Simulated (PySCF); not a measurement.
Static response to an electric field

Species: 1-chloro-2,2-dimethylpropane, C5H11Cl.
Geometry (PBE0-D3(BJ)/def2-SVP, Å), atoms numbered from 1 in this order:
```xyz
17
C5H11Cl angstrom
C     -0.441   -1.200    0.880
C     -0.011   -0.028   -0.007
C     -1.178    0.407   -0.892
C      1.180   -0.444   -0.871
C      0.390    1.106    0.940
Cl     0.943    2.592    0.104
H     -0.748   -2.057    0.261
H      0.381   -1.536    1.532
H     -1.294   -0.928    1.522
H     -0.899    1.273   -1.511
H     -1.482   -0.412   -1.561
H     -2.053    0.691   -0.285
H      1.529    0.396   -1.490
H      0.900   -1.273   -1.539
H      2.024   -0.782   -0.249
H     -0.459    1.404    1.571
H      1.218    0.792    1.593
```

Level: CAM-B3LYP/def2-SVPD (PySCF), static field, nuclei fixed, core orbitals frozen in the response. The polarisability tensor in these axes (au):

```
x   73.10  4.42 -0.67
y    4.42 83.56 -1.80
z   -0.67 -1.80 72.00
```

Q: What are the eigenvalues, a third of the trace, and Δα (Δα² = ½Σ(αi − αj)² over the three pairs)?

A: Principal values 71.48, 71.73 and 85.45 au; mean 76.22 au = 11.29 Å³ = 12.57 × 10⁻⁴⁰ C²·m²/J; Δα = 13.85 au (18 % of the mean).

Q: What is the dipole moment, and where does it point?

A: (-0.69, -1.88, 0.64) D, 2.10 D in size, pointing from the negative to the positive side. Measured along this direction, the outermost atoms are Cl6 at the negative end and H7 at the positive end.

Q: Rayleigh depolarisation ratio (linearly polarised light, static tensor)?

A: ρ = 3Δα²/(45ᾱ² + 4Δα²) = 575.5/(261420 + 767.3) = 0.00219.

Q: What would n − 1 = 2πNα be for an ideal gas of these molecules at 350 K and 1 atm, electronic part alone?

A: N = p/kT = 2.0968 × 10¹⁹ cm⁻³, so n − 1 = 2π × N × 11.29 × 10⁻²⁴ cm³ = 1488 × 10⁻⁶ at long wavelengths.

Q: Molar refractivity from α?

A: Lorentz–Lorenz: R = (4π/3)N_A α = 2.5225 cm³/(mol·Å³) × 11.29 Å³ = 28.5 cm³/mol, in the limit of long wavelengths.

Q: How large is μ²/3kT at 250 K beside α?

A: In Gaussian units μ²/3kT = 42.63 Å³ against 11.29 Å³, a ratio of 3.77; the Debye molar polarisation (4π/3)N_A(α + μ²/3kT) is 136.0 cm³/mol, leaving out the vibrational part.

Q: In TDDFT the mean static polarisability is Σ f/ω² over all singlet excitations (ω in hartree). How much of it do the 10 lowest give? Their energies (eV) and oscillator strengths: 7.40, 0.0042; 7.47, 0.0064; 8.11, 0.0059; 8.16, 0.0183; 9.06, 0.0039; 9.07, 0.0111; 9.09, 0.0559; 9.11, 0.0383; 9.13, 0.1485; 9.22, 0.0705.

A: They add up to 3.32 au, 4.4 % of the 76.22 au; the largest single term is 1.32 au, from the state at 9.13 eV. Terms in order: 0.06, 0.08, 0.07, 0.20, 0.04, 0.10, 0.50, 0.34, 1.32, 0.61 au. Higher excitations give the rest. The strengths listed sum to 0.363.

Geometry: PBE0-D3(BJ)/def2-SVP; no solvent, vibrations or thermal averaging.

The run behind these numbers computed excited states and ΔSCF ions as well. The run took 3.3 min of wall time (grids of density and orbitals included) on Arm Neoverse V1, one thread, shared host with 32 logical CPUs at a one-minute load of 14, and the process peaked at 1.1 GiB of memory.
